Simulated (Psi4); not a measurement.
# Si2NH7 (SMILES [SiH3]N[SiH3]) at BLYP/6-31G(d) (spherical functions)

What is the energy change on altering one bond length of Si2NH7 at BLYP/6-31G* (spherical functions)? 

The results are computed with Psi4 1.11.

1 further run of the same task is left out (set aside as unsound or not needed).

### Step 1. The molecule

Si2NH7: 10 atoms, total charge 0, spin state singlet. As SMILES, `[SiH3]N[SiH3]`. Geometry: relaxed at PBE0-D4/def2-TZVP.

Bond lengths: Si1–N2 1.726 Å, N2–Si3 1.726 Å, Si1–H4 1.484 Å, Si1–H5 1.490 Å, Si1–H6 1.488 Å, N2–H7 1.011 Å, Si3–H8 1.484 Å, Si3–H9 1.488 Å, Si3–H10 1.490 Å. Some angles: Si1–N2–Si3 128.9°, Si1–N2–H7 115.5°, Si3–N2–H7 115.5°, N2–Si1–H4 107.4°, N2–Si1–H5 112.6°, N2–Si1–H6 110.9°, N2–Si3–H8 107.4°, N2–Si3–H9 110.9°, N2–Si3–H10 112.6°, H4–Si1–H5 109.0°.

### Step 2. A single-point energy at BLYP/6-31G(d) (spherical functions)

calc.dat reads:

```
memory 2200 MB

molecule system {
  0 1
  Si    -1.042800     0.758390    -0.879990
  N      0.119990     0.500410     0.368670
  Si     0.995830    -0.935260     0.755390
  H     -1.373610    -0.567260    -1.458240
  H     -0.532280     1.645360    -1.962590
  H     -2.274280     1.393560    -0.336440
  H      0.361990     1.317290     0.912940
  H      0.403090    -2.042290    -0.034740
  H      0.897240    -1.243020     2.208320
  H      2.444830    -0.827180     0.426680
  units angstrom
  symmetry c1
  no_reorient
  no_com
}

set {
  puream               true
  e_convergence        1e-09
  d_convergence        1e-08
  scf_type             pk
  dft_radial_points    99
  dft_spherical_points 590
}

energy_value, wavefunction = energy("blyp/6-31G*", return_wfn=True)
oeprop(wavefunction, "LOWDIN_CHARGES", "WIBERG_LOWDIN_INDICES", "DIPOLE")
```

The run is started by

```console
$ psi4 -i calc.dat -o calc.out -n 1
```

calc.out:

```text
[...]
  Running in c1 symmetry.
[...]
  Nuclear repulsion =  156.903590374845123
[...]
  Multiplicity = 1
[...]
  Nalpha       = 21
  Nbeta        = 21
[...]
    Number of basis functions: 64
[...]
   @RKS iter   1:  -637.47912645936810   -7.19432e-02   1.41432e-02 ADIIS/DIIS
[...]
   @RKS iter  11:  -637.87600809349442   -4.54747e-12   5.36430e-09 DIIS
[...]
    Orbital Energies [Eh]
    ---------------------
    Doubly Occupied:
       1A    -65.478397     2A    -65.478389     3A    -13.999532
       4A     -5.060347     5A     -5.060345     6A     -3.479717
       7A     -3.479708     8A     -3.478541     9A     -3.478529
      10A     -3.478029    11A     -3.478025    12A     -0.761577
      13A     -0.491452    14A     -0.477593    15A     -0.392037
      16A     -0.334633    17A     -0.319395    18A     -0.302175
      19A     -0.295361    20A     -0.288645    21A     -0.211427
[...]
  @RKS Final Energy:  -637.87600809349442
   => Energetics <=
    Nuclear Repulsion Energy =            156.9035903748451233
    One-Electron Energy =               -1193.2190727931726997
    Two-Electron Energy =                 449.8122543955153674
    DFT Exchange-Correlation Energy =     -51.3727800706821967
    Empirical Dispersion Energy =           0.0000000000000000
    VV10 Nonlocal Energy =                  0.0000000000000000
    Total Energy =                       -637.8760080934944199
[...]
 Multipole Moments:
 ------------------------------------------------------------------------------------
     Multipole            Electronic (a.u.)      Nuclear  (a.u.)        Total (a.u.)
 ------------------------------------------------------------------------------------
 L = 1.  Multiply by 2.5417464519 to convert [e a0] to [Debye]
 Dipole X            :         -0.1191562            0.2066038            0.0874476
 Dipole Y            :         -1.0326859            1.3287609            0.2960750
 Dipole Z            :         -0.9214921            1.1191336            0.1976415
 Magnitude           :                                                    0.3665647
[...]
```

Run time: 19 s. Hardware: 1 thread of Intel Xeon at 2.70GHz, shared host; peak memory 1.2 GiB.

### Step 3. The distorted shape at the same level

calc.dat reads:

```
memory 2.2 GB

molecule {
  0 1
  Si    -0.924489     1.127710    -2.623546
  N      0.238301     0.869730    -1.374886
  Si     1.114141    -0.565940    -0.988166
  H     -1.255299    -0.197940    -3.201796
  H     -0.413969     2.014680    -3.706146
  H     -2.155969     1.762880    -2.079996
  H      0.480301     1.686610    -0.830616
  H      0.521401    -1.672970    -1.778296
  H      0.897240    -1.243020     2.208320
  H      2.563141    -0.457860    -1.316876
  symmetry c1
}

set {
  basis                6-31G*
  reference            rks
  puream               true
  e_convergence        1e-09
  d_convergence        1e-08
  scf_type             pk
  dft_radial_points    99
  dft_spherical_points 590
}

e_tot, wfn = energy("blyp", return_wfn=True)
oeprop(wfn, "WIBERG_LOWDIN_INDICES", "QUADRUPOLE", "LOWDIN_CHARGES")
print_variables()
```

The run is started by

```console
$ psi4 -i calc.dat -o calc.out -n 1
```

calc.out:

```text
[...]
  Running in c1 symmetry.
[...]
  Nuclear repulsion =  152.886275098246131
[...]
  Multiplicity = 1
[...]
  Nalpha       = 21
  Nbeta        = 21
[...]
    Number of basis functions: 64
[...]
   @RKS iter   1:  -637.17380115877734    8.26572e-02   1.52423e-02 ADIIS/DIIS
[...]
   @RKS iter  19:  -637.73465634099000   -3.41061e-13   2.83794e-09 DIIS
[...]
    Orbital Energies [Eh]
    ---------------------
    Doubly Occupied:
       1A    -65.522836     2A    -65.497204     3A    -14.033095
       4A     -5.100152     5A     -5.079649     6A     -3.520762
       7A     -3.518716     8A     -3.517246     9A     -3.499280
      10A     -3.497609    11A     -3.497166    12A     -0.790036
      13A     -0.508459    14A     -0.497334    15A     -0.407555
      16A     -0.358960    17A     -0.336406    18A     -0.319894
      19A     -0.310626    20A     -0.254108    21A     -0.179970
[...]
  @RKS Final Energy:  -637.73465634099000
   => Energetics <=
    Nuclear Repulsion Energy =            152.8862750982461307
    One-Electron Energy =               -1184.1646661548702468
    Two-Electron Energy =                 444.7554870582305284
    DFT Exchange-Correlation Energy =     -51.2117523425964478
    Empirical Dispersion Energy =           0.0000000000000000
    VV10 Nonlocal Energy =                  0.0000000000000000
    Total Energy =                       -637.7346563409900000
[...]
 Multipole Moments:
 ------------------------------------------------------------------------------------
     Multipole            Electronic (a.u.)      Nuclear  (a.u.)        Total (a.u.)
 ------------------------------------------------------------------------------------
 L = 1.  Multiply by 2.5417464519 to convert [e a0] to [Debye]
 Dipole X            :          0.1923143           -0.1956003           -0.0032860
 Dipole Y            :          1.5169578           -0.7715125            0.7454453
 Dipole Z            :         -2.1657190            1.1286124           -1.0371066
 Magnitude           :                                                    1.2772195
 L = 2.  Multiply by 1.3450342976 to convert [e a0^2] to [Debye ang]
 Quadrupole XX       :       -182.6853631          155.0859316          -27.5994315
 Quadrupole XY       :        109.9156167         -109.2034392            0.7121775
[...]
```

Wall time 29 s (1 thread of Intel Xeon at 2.70GHz, shared host); peak memory 1.1 GiB.

### Step 4. Results

At BLYP/6-31G* (spherical functions):

| quantity | value |
| --- | --- |
| first shape: total energy | -637.87601 Eh |
| first shape: dipole moment | 0.93 D |
| first shape: HOMO energy | -5.75 eV |
| first shape: LUMO energy | -0.30 eV |
| first shape: HOMO–LUMO gap | 5.45 eV |
| distorted shape: total energy | -637.73466 Eh |
| distorted shape: dipole moment | 3.25 D |
| distorted shape: HOMO energy | -4.90 eV |
| distorted shape: LUMO energy | -3.54 eV |
| distorted shape: HOMO–LUMO gap | 1.36 eV |
| energy change with the Si3–H9 bond stretched from 1.488 to 3.275 Å | 3.846 eV |

One bond (distorted shape) is far stretched, which a spin-restricted single reference describes badly; a broken-symmetry solution may lie lower. With the Si3–H9 bond stretched from 1.488 to 3.275 Å the energy rises by 3.85 eV (89 kcal/mol). The first shape isn't relaxed at this level, so the change isn't measured from a minimum. A restricted reference can't describe the breaking bond well at this length.
